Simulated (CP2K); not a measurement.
# H2S (hydrogen sulfide): MP2/aug-cc-pVTZ

What is the energy change on altering one bond length of H2S (hydrogen sulfide) at MP2/aug-cc-pVTZ? 

The calculation is run with CP2K 2026.2.

2 further runs of the same task are left out: 1 that didn't finish, 1 set aside as unsound or not needed.

**1. Starting point**

H2S has 3 atoms, charge 0, and is taken as a singlet. SMILES: `S`. The shape is that of a PBE0-D4/def2-TZVP optimisation.

Bond lengths: S1–H2 1.341 Å, S1–H3 1.341 Å. Angles: H2–S1–H3 92.3°.

**2. The energy at MP2/aug-cc-pVTZ**

The input, gas.inp:

```
&GLOBAL
 PROJECT_NAME gas
 RUN_TYPE ENERGY
 PRINT_LEVEL MEDIUM
&END GLOBAL

&FORCE_EVAL
 METHOD Quickstep
 &DFT
  BASIS_SET_FILE_NAME ./aug_cc_pvtz.basis
  POTENTIAL_FILE_NAME POTENTIAL
  &QS
   METHOD GAPW
   EPS_DEFAULT 1.0E-10
  &END QS
  &MGRID
   CUTOFF 280
   REL_CUTOFF 50
   NGRIDS 4
  &END MGRID
  &POISSON
   PERIODIC NONE
   POISSON_SOLVER MULTIPOLE
  &END POISSON
  &SCF
   SCF_GUESS ATOMIC
   EPS_SCF 1.0E-07
   MAX_SCF 80
   ADDED_MOS 10
   &DIAGONALIZATION
    ALGORITHM STANDARD
   &END DIAGONALIZATION
   &MIXING
    METHOD DIRECT_P_MIXING
    ALPHA 0.4
   &END MIXING
  &END SCF
  &XC
   &XC_FUNCTIONAL NONE
   &END XC_FUNCTIONAL
   &HF
    FRACTION 1
    &SCREENING
     EPS_SCHWARZ 1.0E-10
    &END SCREENING
    &MEMORY
     MAX_MEMORY 1050
    &END MEMORY
   &END HF
   &WF_CORRELATION
    &MP2
     METHOD DIRECT_CANONICAL
    &END MP2
    MEMORY 900
   &END WF_CORRELATION
  &END XC
  &PRINT
   &MOMENTS
    PERIODIC F
    REFERENCE COM
    MAX_MOMENT 1
   &END MOMENTS
   &MO ON
    ENERGIES T
    OCCUPATION_NUMBERS T
    NDIGITS 6
    &EACH
     QS_SCF 0
    &END EACH
    ADD_LAST NUMERIC
   &END MO
   &LOWDIN ON
   &END LOWDIN
   &HIRSHFELD OFF
   &END HIRSHFELD
  &END PRINT
 &END DFT
 &SUBSYS
  &CELL
   ABC 9.7 10.3 9.3
   PERIODIC NONE
  &END CELL
  &COORD
   S      0.495500    -0.280600     0.243900
   H      0.097900     0.997700     0.162400
   H     -0.593400    -0.717100    -0.406300
  &END COORD
  &TOPOLOGY
   &CENTER_COORDINATES
   &END CENTER_COORDINATES
  &END TOPOLOGY
  &KIND S
   BASIS_SET aug-cc-pVTZ
   POTENTIAL ALL
   LEBEDEV_GRID 194
   RADIAL_GRID 100
  &END KIND
  &KIND H
   BASIS_SET aug-cc-pVTZ
   POTENTIAL ALL
   LEBEDEV_GRID 194
   RADIAL_GRID 100
  &END KIND
 &END SUBSYS
&END FORCE_EVAL
```

On the command line:

```console
$ OMP_NUM_THREADS=1 cp2k.psmp -i gas.inp -o gas.out
```

The log of the run, cut to the lines that bear on the results:

```text
CP2K| version string:                                       CP2K version 2026.2
[...]
 GLOBAL| Method name                                                        CP2K
[...]
 GLOBAL| Run type                                                         ENERGY
[...]
 DFT| Spin restricted Kohn-Sham (RKS) calculation                            RKS
 DFT| Multiplicity                                                             1
[...]
 DFT| Charge                                                                   0
[...]
 QS| Method:                                                                GAPW
[...]
 QS| Density cutoff [a.u.]:                                                140.0
[...]
 QS| Relative density cutoff [a.u.]:                                        25.0
[...]
                             - Atoms:                                          3
[...]
                             - Spherical basis functions:                     96
[...]
 Number of electrons:                                                         18
[...]
     1 P_Mix/Diag. 0.40E+00    9.1     0.91599040      -398.6841297068 -3.99E+02
[...]
    16 DIIS/Diag.  0.23E-07    0.4     0.00000001      -398.7138732100  8.53E-13
  *** SCF run converged in    16 steps ***
[...]
  Overlap energy of the core charge distribution:               0.00000064154577
  Self energy of the core charge distribution:               -174.76444004657884
  Core Hamiltonian energy:                                   -227.48583637463435
  Hartree energy:                                              40.70235688749968
  Exchange-correlation energy:                                  0.00000000000000
  Hartree-Fock Exchange energy:                               -25.71813287589501
[...]
                     Mulliken Population Analysis
 #  Atom  Element  Kind  Atomic population                           Net charge
       1     S        1         16.330409                             -0.330409
       2     H        2          0.835180                              0.164820
       3     H        2          0.834410                              0.165590
 # Total charge                             18.000000                  0.000000
[...]
  Dipole moment [Debye]
    X= -0.8845148E+00 Y=  0.4991051E+00 Z= -0.4367855E+00  Total=      1.1055559
[...]
 ENERGY| Total FORCE_EVAL ( QS ) energy [hartree]           -398.947844861199201
[...]
```

It took 23 s on 1 thread of Arm Neoverse V2, shared host; peak memory 0.58 GiB.

**3. The distorted shape at the same level**

The input, mol.inp:

```
&GLOBAL
    PROJECT mol
    RUN_TYPE ENERGY
    PRINT_LEVEL MEDIUM
&END GLOBAL

&FORCE_EVAL
    METHOD Quickstep
    &DFT
        BASIS_SET_FILE_NAME ./aug_cc_pvtz.basis
        POTENTIAL_FILE_NAME POTENTIAL
        &QS
            METHOD GAPW
            EPS_DEFAULT 1.0E-10
        &END QS
        &MGRID
            CUTOFF 280
            REL_CUTOFF 50
            NGRIDS 4
        &END MGRID
        ! no periodic images
        &POISSON
            PERIODIC NONE
            POISSON_SOLVER MULTIPOLE
        &END POISSON
        ! self-consistent field
        &SCF
            SCF_GUESS ATOMIC
            EPS_SCF 1.0E-06
            MAX_SCF 40
            &OT
                MINIMIZER CG
                PRECONDITIONER FULL_SINGLE_INVERSE
                LINESEARCH 3PNT
            &END OT
            &OUTER_SCF
                EPS_SCF 1.0E-06
                MAX_SCF 10
            &END OUTER_SCF
        &END SCF
        ! functional
        &XC
            &XC_FUNCTIONAL NONE
            &END XC_FUNCTIONAL
            &HF
                FRACTION 1
                &SCREENING
                    EPS_SCHWARZ 1.0E-10
                &END SCREENING
                &MEMORY
                    MAX_MEMORY 1050
                &END MEMORY
            &END HF
            ! correlation from orbitals
            &WF_CORRELATION
                &MP2
                    METHOD DIRECT_CANONICAL
                &END MP2
                MEMORY 900
            &END WF_CORRELATION
        &END XC
        ! extra output
        &PRINT
            &MOMENTS
                PERIODIC F
                REFERENCE COM
                MAX_MOMENT 1
            &END MOMENTS
            &MO_CUBES
                NLUMO 1
                NHOMO -1
                WRITE_CUBE F
            &END MO_CUBES
            &LOWDIN ON
            &END LOWDIN
            &HIRSHFELD OFF
            &END HIRSHFELD
        &END PRINT
    &END DFT
    ! structure
    &SUBSYS
        &CELL
            ABC 10 10.4 9.4
            PERIODIC NONE
        &END CELL
        &COORD
            UNIT bohr
            S      1.5536043    -0.2828259     0.8294726
            H      0.8022492     2.1328110     0.6754599
            H     -1.1213635    -1.3551226    -0.7677957
        &END COORD
        &TOPOLOGY
            &CENTER_COORDINATES
            &END CENTER_COORDINATES
        &END TOPOLOGY
        &KIND S
            BASIS_SET aug-cc-pVTZ
            POTENTIAL ALL
            LEBEDEV_GRID 194
            RADIAL_GRID 100
        &END KIND
        &KIND H
            BASIS_SET aug-cc-pVTZ
            POTENTIAL ALL
            LEBEDEV_GRID 194
            RADIAL_GRID 100
        &END KIND
    &END SUBSYS
&END FORCE_EVAL
```

On the command line:

```console
$ OMP_NUM_THREADS=1 cp2k.psmp -i mol.inp -o mol.out
```

The log of the run, cut to the lines that bear on the results:

```text
CP2K| version string:                                       CP2K version 2026.2
[...]
 GLOBAL| Method name                                                        CP2K
[...]
 GLOBAL| Run type                                                         ENERGY
[...]
 DFT| Spin restricted Kohn-Sham (RKS) calculation                            RKS
 DFT| Multiplicity                                                             1
[...]
 DFT| Charge                                                                   0
[...]
 QS| Method:                                                                GAPW
[...]
 QS| Density cutoff [a.u.]:                                                140.0
[...]
 QS| Relative density cutoff [a.u.]:                                        25.0
[...]
                             - Atoms:                                          3
[...]
                             - Spherical basis functions:                     96
[...]
 Number of electrons:                                                         18
[...]
     1 OT CG       0.64E-01    9.1     1.27006079      -391.7057004954 -3.92E+02
[...]
    17 OT CG       0.16E-02    0.3     0.00000086      -398.6642085273 -3.72E-11
  *** SCF run converged in    17 steps ***
[...]
  Overlap energy of the core charge distribution:               0.00000032108519
  Self energy of the core charge distribution:               -174.76444004657884
  Core Hamiltonian energy:                                   -227.70282578833584
  Hartree energy:                                              40.90306727219993
  Exchange-correlation energy:                                  0.00000000000000
  Hartree-Fock Exchange energy:                               -25.60797083834748
[...]
                     Mulliken Population Analysis
 #  Atom  Element  Kind  Atomic population                           Net charge
       1     S        1         16.275946                             -0.275946
       2     H        2          0.833488                              0.166512
       3     H        2          0.890567                              0.109433
 # Total charge                             18.000000                 -0.000000
[...]
  Dipole moment [Debye]
    X= -0.8250026E+00 Y=  0.5475121E+00 Z= -0.3986846E+00  Total=      1.0674025
[...]
 HOMO - LUMO gap [eV] :   11.107483
[...]
 ENERGY| Total FORCE_EVAL ( QS ) energy [hartree]           -398.901459266515417
[...]
```

Run time: 2.8 min. Hardware: 1 thread of Arm Neoverse V2, shared host; peak memory 0.6 GiB.

**4. What came out**

At MP2/aug-cc-pVTZ:

```
                                                                quantity          value
                                               first shape: total energy  -398.94784 Eh
    first shape: dipole moment (of the density that the program reports)         1.11 D
                        first shape: HOMO energy (Hartree–Fock orbitals)      -10.47 eV
                        first shape: LUMO energy (Hartree–Fock orbitals)        0.81 eV
                      first shape: HOMO–LUMO gap (Hartree–Fock orbitals)       11.28 eV
                                         first shape: correlation energy     -234.0 mEh
                                           distorted shape: total energy  -398.90146 Eh
distorted shape: dipole moment (of the density that the program reports)         1.07 D
                    distorted shape: HOMO energy (Hartree–Fock orbitals)      -10.49 eV
                    distorted shape: LUMO energy (Hartree–Fock orbitals)        0.61 eV
                  distorted shape: HOMO–LUMO gap (Hartree–Fock orbitals)       11.11 eV
                                     distorted shape: correlation energy     -237.3 mEh
       energy change with the S1–H3 bond stretched from 1.341 to 1.744 Å       1.262 eV
```

With the S1–H3 bond stretched from 1.341 to 1.744 Å the energy rises by 1.26 eV (122 kJ/mol). The first shape isn't relaxed at this level, so the change isn't measured from a minimum.
